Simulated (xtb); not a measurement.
**C3H5FS (SMILES C[C@@H]1S[C@@H]1F) at GFN2-xTB**

Aim: the energy change on altering one bond length of C3H5FS at GFN2-xTB, from 2 runs. 

Program for the calculation: xtb 6.7.1.

9 further runs of the same task are left out: 9 set aside as unsound or not needed.

### 1 Starting point

C3H5FS has 10 atoms, charge 0, and is taken as a singlet. As SMILES, `C[C@@H]1S[C@@H]1F`. The coordinates come from a GFN2-xTB relaxation.

Bond lengths: C1–C2 1.503 Å, C2–S3 1.819 Å, C2–C4 1.483 Å, S3–C4 1.795 Å, C4–F5 1.352 Å, C1–H6 1.087 Å, C1–H7 1.088 Å, C1–H8 1.089 Å, C2–H9 1.086 Å, C4–H10 1.086 Å. Some angles: C1–C2–S3 117.8°, C1–C2–C4 119.9°, S3–C2–C4 64.9°, C2–S3–C4 48.4°, C2–C4–S3 66.6°, C2–C4–F5 118.3°, S3–C4–F5 117.7°, C1–C2–H9 115.3°, S3–C2–H9 113.2°, C4–C2–H9 116.2°.

### 2 Energy and gradient at GFN2-xTB

coord

```
$coord
     -0.922280835124      2.048198557437      0.768872868326  c
     -0.372975245217     -0.738013640711      0.726656386702  c
      2.820680802661     -1.755385494426      1.490842734240  s
      1.062933150580     -1.846130142931     -1.408979798521  c
      1.808449004006     -0.296743693350     -3.298309080661  f
     -1.218797761339      2.689666090441      2.698547803227  h
      0.641807683707      3.099793351269     -0.050455687528  h
     -2.623015450026      2.431359426466     -0.326261215417  h
     -1.820184203240     -1.929089119802      1.560592525500  h
      0.623382853992     -3.703674231654     -2.161506535869  h
$end
```

Command:

```
$ xtb coord --grad --json > xtb.out 2> xtb.err
```

The log of the run, cut to the lines that bear on the results:

```text
* xtb version 6.7.1
[...]
          :  # basis functions                  31          :
[...]
          :  # electrons                        30          :
[...]
          :  Hamiltonian                  GFN2-xTB          :
[...]
          :  net charge                          0          :
          :  unpaired electrons                  0          :
[...]
   *** convergence criteria satisfied after 10 iterations ***
[...]
         ::                     SUMMARY                     ::
         :::::::::::::::::::::::::::::::::::::::::::::::::::::
         :: total energy             -16.926507433426 Eh    ::
         :: gradient norm              0.000283407833 Eh/a0 ::
         :: HOMO-LUMO gap              3.770426087513 eV    ::
         ::.................................................::
         :: SCC energy               -17.072332721001 Eh    ::
         :: -> isotropic ES            0.016023766369 Eh    ::
         :: -> anisotropic ES          0.001093169414 Eh    ::
         :: -> anisotropic XC          0.004541994366 Eh    ::
         :: -> dispersion             -0.005512775951 Eh    ::
         :: repulsion energy           0.145825287575 Eh    ::
         :: add. restraining           0.000000000000 Eh    ::
         :: total charge              -0.000000000000 e     ::
         :::::::::::::::::::::::::::::::::::::::::::::::::::::
[...]
        15        2.0000           -0.3820064             -10.3949 (HOMO)
        16                         -0.2434458              -6.6245 (LUMO)
[...]
     #   Z          covCN         q      C6AA      α(0)
     1   6 c        3.765    -0.105    22.555     6.769
     2   6 c        3.849     0.026    20.104     6.378
     3  16 s        1.961    -0.188   149.027    20.547
     4   6 c        3.658     0.186    17.894     6.071
     5   9 f        0.791    -0.217    11.409     3.990
     6   1 h        0.925     0.059     2.207     2.323
     7   1 h        0.925     0.072     2.058     2.244
     8   1 h        0.925     0.058     2.218     2.329
     9   1 h        0.925     0.053     2.287     2.365
    10   1 h        0.925     0.055     2.256     2.349
[...]
     #   Z sym  total        # sym  WBO       # sym  WBO       # sym  WBO
 ---------------------------------------------------------------------------
     1   6 c    3.989 --     2 c    1.028     7 h    0.982     6 h    0.980
                             8 h    0.970
     2   6 c    3.948 --     1 c    1.028     4 c    0.999     9 h    0.967
                             3 s    0.920
     3  16 s    1.983 --     4 c    0.937     2 c    0.920
     4   6 c    3.881 --     2 c    0.999     5 f    0.965    10 h    0.960
                             3 s    0.937
     5   9 f    1.074 --     4 c    0.965
     6   1 h    0.996 --     1 c    0.980
     7   1 h    0.995 --     1 c    0.982
     8   1 h    0.997 --     1 c    0.970
     9   1 h    0.997 --     2 c    0.967
    10   1 h    0.997 --     4 c    0.960
[...]
molecular dipole:
                 x           y           z       tot (Debye)
 q only:       -0.877       0.035       0.211
   full:       -1.118      -0.059       0.050       2.849
molecular quadrupole (traceless):
[...]
          | TOTAL ENERGY              -16.926507433426 Eh   |
          | GRADIENT NORM               0.000283407833 Eh/α |
          | HOMO-LUMO GAP               3.770426087513 eV   |
           -------------------------------------------------
[...]
```

Standard error:

```text
normal termination of xtb
```

It took 0.047 s on 1 thread of Intel Xeon Platinum 8488C (Sapphire Rapids), shared host.

### 3 The distorted shape, same level

input.xyz

```xyz
10

C     -0.68532     0.67388     0.90680
C     -0.39464    -0.80052     0.88446
S      1.29537    -1.33889     1.28885
C      0.36521    -1.38691    -0.24567
F      0.95699    -0.15703    -1.74539
H     -0.84223     1.01333     1.92794
H      0.14236     1.23036     0.47323
H     -1.58531     0.87664     0.32728
H     -1.16047    -1.43081     1.32576
H      0.13261    -2.36988    -0.64389
```

Command:

```
$ xtb input.xyz --gfn 2 --grad --parallel 1 > run.log 2> xtb.err
```

The log of the run, cut to the lines that bear on the results:

```text
* xtb version 6.7.1
[...]
          :  # basis functions                  31          :
[...]
          :  # electrons                        30          :
[...]
          :  Hamiltonian                  GFN2-xTB          :
[...]
          :  net charge                          0          :
          :  unpaired electrons                  0          :
[...]
   *** convergence criteria satisfied after 12 iterations ***
[...]
         ::                     SUMMARY                     ::
         :::::::::::::::::::::::::::::::::::::::::::::::::::::
         :: total energy             -16.847639502259 Eh    ::
         :: gradient norm              0.080784059920 Eh/a0 ::
         :: HOMO-LUMO gap              1.890779173768 eV    ::
         ::.................................................::
         :: SCC energy               -16.983855140177 Eh    ::
         :: -> isotropic ES            0.034849763505 Eh    ::
         :: -> anisotropic ES          0.000019092065 Eh    ::
         :: -> anisotropic XC          0.007969100911 Eh    ::
         :: -> dispersion             -0.005561101600 Eh    ::
         :: repulsion energy           0.136215637919 Eh    ::
         :: add. restraining           0.000000000000 Eh    ::
         :: total charge               0.000000000000 e     ::
         :::::::::::::::::::::::::::::::::::::::::::::::::::::
[...]
        15        2.0000           -0.4116956             -11.2028 (HOMO)
        16                         -0.3422107              -9.3120 (LUMO)
[...]
     #   Z          covCN         q      C6AA      α(0)
     1   6 C        3.765    -0.111    22.670     6.786
     2   6 C        3.849     0.041    19.859     6.339
     3  16 S        1.954    -0.024   142.022    20.058
     4   6 C        3.000     0.080    26.203     8.397
     5   9 F        0.125    -0.366    13.536     4.287
     6   1 H        0.925     0.060     2.205     2.322
     7   1 H        0.925     0.086     1.918     2.166
     8   1 H        0.925     0.072     2.065     2.247
     9   1 H        0.925     0.062     2.170     2.304
    10   1 H        0.925     0.100     1.784     2.089
[...]
          | TOTAL ENERGY              -16.847639502259 Eh   |
          | GRADIENT NORM               0.080784059920 Eh/α |
          | HOMO-LUMO GAP               1.890779173768 eV   |
           -------------------------------------------------
[...]
```

Standard error:

```text
normal termination of xtb
```

It took 0.051 s on 1 thread of Intel Xeon Platinum 8488C (Sapphire Rapids), shared host.

### 4 Results

At GFN2-xTB:

```
                                                         quantity          value
                                        first shape: total energy   -16.92651 Eh
                                       first shape: dipole moment         2.85 D
                                         first shape: HOMO energy      -10.39 eV
                                         first shape: LUMO energy       -6.62 eV
                                       first shape: HOMO–LUMO gap        3.77 eV
                                   first shape: dispersion energy  -14.47 kJ/mol
                            first shape: largest force on an atom     0.010 eV/Å
                      first shape: mean polarisability (D4 model)     55.4 bohr³
                                    distorted shape: total energy   -16.84764 Eh
                                   distorted shape: dipole moment         4.42 D
                                     distorted shape: HOMO energy      -11.20 eV
                                     distorted shape: LUMO energy       -9.31 eV
                                   distorted shape: HOMO–LUMO gap        1.89 eV
                               distorted shape: dispersion energy  -14.60 kJ/mol
                        distorted shape: largest force on an atom     3.190 eV/Å
                  distorted shape: mean polarisability (D4 model)     57.0 bohr³
energy change with the C4–F5 bond stretched from 1.352 to 2.028 Å       2.146 eV
```

What this shows: With the C4–F5 bond stretched from 1.352 to 2.028 Å the energy rises by 2.15 eV (207 kJ/mol). Mulliken charges (first shape) run from -0.22 on F5 to +0.19 on C4. Mulliken charges (distorted shape) run from -0.37 on F5 to +0.10 on H10.
